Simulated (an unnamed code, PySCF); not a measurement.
Wanted: the gas-phase enthalpy of formation of C1CC12CC2 at 298 K. Reaction (SMILES): C1CC12CC2 + 7 C (CH4) → 6 CC (C2H6); bond separation energy.

Structures are relaxed separately at B3LYP-D3(BJ)/def2-TZVP in the unnamed code. Correlated levels leave the core frozen unless marked. Open shells are spin-unrestricted. No spin-orbit coupling. Non-relativistic. Basis-set limits of correlation are two-point, X^-3; Hartree-Fock from the larger set. The bracket is a focal-point correction in the basis named. Thermal terms are rigid-rotor harmonic-oscillator values from B3LYP-D3(BJ) frequencies (PySCF) at 298.15 K and 1 atm. 1 Eh = 627.5095 kcal/mol. PBE is always shown; the other two functionals were drawn at random. The atomisation route leaves out scalar relativity and anharmonic zero-point terms, the atoms' spin-orbit terms, and in the frozen-core level the core correlation. Atomic data: G2/97 table in ASE.

Tabulated enthalpies of formation of the partners: C (CH4) -17.8 kcal/mol, ATcT 1.112; CC (C2H6) -20.0 kcal/mol, ATcT 1.112. G2/97 and CRC values are older and not checked against later work.

```tsv
level	computed ΔH of the reaction (kcal/mol)	ΔHf by atomisation and measured atoms (kcal/mol)
PBE/def2-TZVPD (unnamed code)	-36.7	14.5
PBE0-D4/def2-TZVPD (unnamed code + dftd4)	-41.0	26.4
wB97X-V/def2-TZVPD (unnamed code)	-40.9	40.7
RI-MP2/CBS(cc-pVTZ,cc-pVQZ)+[CCSD(T)-MP2]/cc-pVTZ (unnamed code)	-41.5	47.0
```

Q: Derive ΔHf from the reaction at each level, and compare how far the levels part by the two routes.

A: 
The partners sum to 4.6 kcal/mol (products minus other reactants), so ΔHf = (4.6 - ΔH):
- PBE/def2-TZVPD: 41.3; errors -3.0 by the reaction, -29.8 by atomisation
- PBE0-D4/def2-TZVPD: 45.6; errors +1.3 by the reaction, -17.9 by atomisation
- wB97X-V/def2-TZVPD: 45.5; errors +1.2 by the reaction, -3.6 by atomisation
- RI-MP2/CBS(cc-pVTZ,cc-pVQZ)+[CCSD(T)-MP2]/cc-pVTZ: 46.1; errors +1.8 by the reaction, +2.7 by atomisation
All levels span 4.8 kcal/mol by the reaction and 32.5 by atomisation; without PBE they span 0.6 and 20.6. The errors are against the measured 44.3 kcal/mol (G2/97 table).
